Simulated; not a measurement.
**Smallest direct gap on the k points sampled of wurtzite AlN at several levels of theory**

No measured value is used here.

```csv
level (code),value (eV)
LDA,4.22
BLYP,4.49
PBE,4.19
PBEsol,4.11
r²SCAN,4.83
G0W0@HSE06,6.61 ± 0.03
G0W0@PBE,5.95 ± 0.006
```

Computed values are for a static lattice.  A ± on a computed value is a rough bar: the spread of its extrapolation, a floor set from checks against published values, or a statistical error. G0W0@HSE06: GW on a hybrid start was not checked against another program. Values are at the measured cell. Cutoffs differ between the levels. The program's density-functional and Hartree–Fock values are scalar-relativistic unless marked +SOC, with PAW data made under PBE.

The program is a code for electronic structure.
